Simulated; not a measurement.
Input file:

```yaml
crystal:
  periodic: [false, false, false]
  atoms:
    - {symbol: B, position_ang: [0.000000, -0.166725, 0.821814]}
    - {symbol: C, position_ang: [0.000000, 0.069000, -0.670687]}
    - {symbol: H, position_ang: [0.000000, 0.643783, 1.698084]}
    - {symbol: H, position_ang: [0.000000, 1.062299, -1.123373]}
    - {symbol: H, position_ang: [0.000000, -0.740028, -1.397397]}
basis:
  gaussian: {orbitals: cc-pVDZ}
magnetization: {spin_polarized: false, initial_magnetization: 4}
correlation: {active_space: {window: {electrons: 6, orbitals: 6}, places: [1, 2]}}
scf: {lower_state_search: light}
```

```sh
$ dft run in.yaml --threads 1 --pin off --events-out ev --progress --plain --max-ram 2393MiB
```

(1) One thing in this input was set wrong on purpose, beside settings that are merely unusual. What is the gravest fault, and what does the program do?

Answers

(1) Two definitions of the active space. How the run ends: refused.
```
Error: invalid value for `correlation.active_space`: name one of window, places and ras
```

Cost: a run of the calculation behind this (5 atoms in its input) lasted 0.13 s of wall time on one thread of AMD EPYC. The host was shared, and the program was a development build.
